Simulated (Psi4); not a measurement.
# PBE/def2-SVP run of C2Cl4 (tetrachloroethylene)

What is the vertical singlet–triplet gap of C2Cl4 (tetrachloroethylene) at PBE/def2-SVP? 

The results are computed with Psi4 1.11.

9 further runs of the same task are left out: 9 that didn't finish. Runs told in other sessions of the task aren't counted.

### 1 The structure to begin with

The species is C2Cl4 (6 atoms), meant as a singlet with charge 0. SMILES: `ClC(Cl)=C(Cl)Cl`. The coordinates come from a PBE0-D4/def2-TZVP relaxation.

Bond lengths: Cl1–C2 1.703 Å, C2–Cl3 1.703 Å, C2–C4 1.339 Å, C4–Cl5 1.703 Å, C4–Cl6 1.703 Å. Angles: Cl1–C2–Cl3 115.6°, Cl1–C2–C4 122.2°, Cl3–C2–C4 122.2°, C2–C4–Cl5 122.2°, C2–C4–Cl6 122.2°, Cl5–C4–Cl6 115.6°.

### 2 Energy and forces at PBE/def2-SVP

File run.py:

```python
import psi4

psi4.set_memory(2200000000)
psi4.set_num_threads(1)
psi4.core.set_output_file('output.dat', False)

mol = psi4.geometry("""
Cl    -0.708730    -2.015220     0.027250
C     -0.587310    -0.316610     0.054960
Cl    -2.058230     0.523580     0.231720
C      0.587310     0.316610    -0.054970
Cl     2.058230    -0.523580    -0.231720
Cl     0.708730     2.015210    -0.027250
symmetry c1
""")

psi4.set_options({
    'reference': 'rks',
    'puream': True,
    'e_convergence': 1e-09,
    'd_convergence': 1e-08,
    'scf_type': 'pk',
    'dft_radial_points': 99,
    'dft_spherical_points': 590,
})

E, wfn = psi4.gradient("pbe/def2-SVP", molecule=mol, return_wfn=True)
psi4.oeprop(wfn, "MAYER_INDICES", "LOWDIN_CHARGES", "QUADRUPOLE", title="PBE")
print('gradient / Eh bohr^-1')
print(E.np.round(6))
print(f'energy = {wfn.energy():.10f} Eh')
```

Started as:

```sh
$ python run.py
```

output.dat:

```text
[...]
  Running in c1 symmetry.
[...]
  Nuclear repulsion =  496.558398619318496
[...]
  Multiplicity = 1
[...]
  Nalpha       = 40
  Nbeta        = 40
[...]
    Number of basis functions: 100
[...]
   @RKS iter   1: -1915.29373573675684    5.41219e-01   6.24312e-03 ADIIS/DIIS
[...]
   @RKS iter  10: -1915.49406171256260   -1.61663e-10   6.59290e-09 DIIS
[...]
    Orbital Energies [Eh]
    ---------------------
    Doubly Occupied:
       1A   -100.668415     2A   -100.668402     3A   -100.668372
       4A   -100.668312     5A    -10.011515     6A    -10.011011
       7A     -9.205185     8A     -9.205171     9A     -9.205143
      10A     -9.205104    11A     -7.036959    12A     -7.036951
      13A     -7.036946    14A     -7.036925    15A     -7.024601
      16A     -7.024600    17A     -7.024592    18A     -7.024589
      19A     -7.024081    20A     -7.024065    21A     -7.024048
      22A     -7.024036    23A     -0.883958    24A     -0.834312
      25A     -0.793480    26A     -0.768611    27A     -0.657186
      28A     -0.512452    29A     -0.467463    30A     -0.466536
      31A     -0.407132    32A     -0.402744    33A     -0.341335
      34A     -0.318906    35A     -0.307700    36A     -0.304715
[...]
  @RKS Final Energy: -1915.49406171256260
   => Energetics <=
    Nuclear Repulsion Energy =            496.5583986193184955
    One-Electron Energy =               -3632.2544897074603796
    Two-Electron Energy =                1343.2069309964190325
    DFT Exchange-Correlation Energy =    -123.0049016208400019
    Empirical Dispersion Energy =           0.0000000000000000
    VV10 Nonlocal Energy =                  0.0000000000000000
    Total Energy =                      -1915.4940617125625977
[...]
  -Total Gradient:
     Atom            X                  Y                   Z
    ------   -----------------  -----------------  -----------------
       1        0.000356973643     0.014270067292     0.000303740002
       2        0.015659111013     0.008444465436    -0.001466335606
       3        0.011991174525    -0.007615279261    -0.001458976497
       4       -0.015657985229    -0.008440148642     0.001465853653
       5       -0.011991943511     0.007616109145     0.001459309955
       6       -0.000357330503    -0.014275213824    -0.000303589755
[...]
 Multipole Moments:
 ------------------------------------------------------------------------------------
     Multipole            Electronic (a.u.)      Nuclear  (a.u.)        Total (a.u.)
 ------------------------------------------------------------------------------------
 L = 1.  Multiply by 2.5417464519 to convert [e a0] to [Debye]
 Dipole X            :          0.0000036            0.0000000            0.0000036
 Dipole Y            :          0.0000118            0.0000013            0.0000131
 Dipole Z            :          0.0000040           -0.0000027            0.0000013
 Magnitude           :                                                    0.0000137
 L = 2.  Multiply by 1.3450342976 to convert [e a0^2] to [Debye ang]
 Quadrupole XX       :       -633.7407164          590.1252502          -43.6154662
 Quadrupole XY       :        -51.0085555           50.5363439           -0.4722116
[...]
```

The script printed:

```text
gradient / Eh bohr^-1
[[ 0.000357  0.01427   0.000304]
 [ 0.015659  0.008444 -0.001466]
 [ 0.011991 -0.007615 -0.001459]
 [-0.015658 -0.00844   0.001466]
 [-0.011992  0.007616  0.001459]
 [-0.000357 -0.014275 -0.000304]]
energy = -1915.4940617126 Eh
```

It took 22 s on 1 thread of Intel Xeon Platinum 8175M at 2.50GHz (Skylake/Cascade Lake), shared host; peak memory 1.1 GiB.

### 3 The triplet: the energy at UPBE/def2-SVP

File input.dat:

```
memory 2.2 GB

molecule m {
  0 3
  Cl
  C 1 1.70317
  Cl 2 1.703164 1 115.60152
  C 2 1.338949 3 122.19942 1 -179.999
  Cl 4 1.703163 2 122.19941 3 179.9996
  Cl 4 1.70316 2 122.19905 3 -0.00066
  symmetry c1
  no_reorient
  no_com
}

set reference uks
set puream true
set e_convergence 1e-09
set d_convergence 1e-08
set scf_type pk
set dft_radial_points 99
set dft_spherical_points 590
set maxiter 100

e = energy("pbe/def2-SVP")
```

Started as:

```sh
$ psi4 -i input.dat -o output.dat -n 1
```

output.dat:

```text
[...]
  Running in c1 symmetry.
[...]
  Nuclear repulsion =  496.558401365993120
[...]
  Multiplicity = 3
[...]
  Nalpha       = 41
  Nbeta        = 39
[...]
    Number of basis functions: 100
[...]
   @UKS iter   1: -1915.03594371702093    7.99011e-01   7.87226e-03 DIIS/ADIIS
[...]
   @UKS iter  12: -1915.36073363316336   -4.32010e-12   6.82767e-09 DIIS
[...]
   @S^2 Observed:                2.004784801E+00
[...]
    Orbital Energies [Eh]
    ---------------------
    Alpha Occupied:
       1A   -100.672353     2A   -100.672339     3A   -100.672309
       4A   -100.672250     5A     -9.994026     6A     -9.993542
       7A     -9.208030     8A     -9.208017     9A     -9.207988
      10A     -9.207949    11A     -7.038981    12A     -7.038974
      13A     -7.038969    14A     -7.038948    15A     -7.029198
      16A     -7.029196    17A     -7.029189    18A     -7.029185
      19A     -7.026790    20A     -7.026774    21A     -7.026757
      22A     -7.026745    23A     -0.887016    24A     -0.833789
      25A     -0.794408    26A     -0.769836    27A     -0.667596
      28A     -0.514707    29A     -0.469255    30A     -0.466080
      31A     -0.422374    32A     -0.402303    33A     -0.349191
      34A     -0.321144    35A     -0.311023    36A     -0.308781
[...]
  @UKS Final Energy: -1915.36073363316336
   => Energetics <=
    Nuclear Repulsion Energy =            496.5584013659931202
    One-Electron Energy =               -3632.1367041192293073
    Two-Electron Energy =                1343.2526343757945142
    DFT Exchange-Correlation Energy =    -123.0350652557217046
    Empirical Dispersion Energy =           0.0000000000000000
    VV10 Nonlocal Energy =                  0.0000000000000000
    Total Energy =                      -1915.3607336331633633
  UHF NO Occupations:
  HONO-2 :   39  A 1.9991372
  HONO-1 :   40  A 1.0000000
[...]
 Multipole Moments:
 ------------------------------------------------------------------------------------
     Multipole            Electronic (a.u.)      Nuclear  (a.u.)        Total (a.u.)
 ------------------------------------------------------------------------------------
 L = 1.  Multiply by 2.5417464519 to convert [e a0] to [Debye]
 Dipole X            :          0.0000069           -0.0000027            0.0000042
 Dipole Y            :          0.0000014            0.0000002            0.0000015
 Dipole Z            :          0.0000062            0.0000013            0.0000076
 Magnitude           :                                                    0.0000088
[...]
```

Wall time 23 s (1 thread of Intel Xeon Platinum 8175M at 2.50GHz (Skylake/Cascade Lake), shared host); peak memory 1.1 GiB.

### 4 Outcome

Level: PBE/def2-SVP.

| quantity | value |
| --- | --- |
| singlet: total energy | -1915.49406 Eh |
| singlet: dipole moment | 0.00 D |
| singlet: HOMO energy | -5.85 eV |
| singlet: LUMO energy | -1.55 eV |
| singlet: HOMO–LUMO gap | 4.31 eV |
| singlet: largest force on an atom | 0.918 eV/Å |
| triplet: total energy | -1915.36073 Eh |
| triplet: dipole moment | 0.00 D |
| triplet: HOMO energy (highest over α and β) | -2.16 eV |
| triplet: ⟨S²⟩ | 2.005 |
| vertical energy of the triplet above the singlet | 3.628 eV |

**Reading.** At this shape the triplet lies 3.63 eV (84 kcal/mol) above the singlet. The largest force (singlet) is 0.92 eV/Å: the shape isn't a stationary point for this species at this level.
